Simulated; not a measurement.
Results of r²SCAN+rVV10 (plane waves, PAW) for Al2CdS4 (I-4, No. 82).

Settings: plane-wave cutoff 560 eV, 10×10×10 k mesh, Fermi–Dirac smearing 0.01 eV, scalar-relativistic PAW data made under PBE.

Cell (relaxed at this level):

```xyz
7
Lattice="-2.7792 2.7792 5.0573 2.7792 -2.7792 5.0573 2.7792 2.7792 -5.0573" Properties=species:S:1:pos:R:3 pbc="T T T"
Al     0.0000     0.0000     5.0573
Al     2.7792     0.0000     2.5287
Cd     0.0000     0.0000     0.0000
S      1.2424    -1.2974     6.4258
S      1.5367     4.0766     1.3685
S      1.4817     1.5367    -1.3685
S      1.2974     1.2424     3.6888
```

**Question.** Estimate the bulk modulus B0, band gap, smallest direct gap on the k points sampled and pressure derivative B′ of the bulk modulus that the calculation returns.

**Answer.** 
- bulk modulus B0: 45.9 GPa
- band gap: 3.40 eV
- smallest direct gap on the k points sampled: 3.49 eV
- pressure derivative B′ of the bulk modulus: 3.9

Note: the bulk modulus comes from volumes at which shape and atoms were relaxed.

Spin–orbit coupling is not included.

Static lattice: no zero-point or thermal effects.

The result took roughly 50 core-minutes.
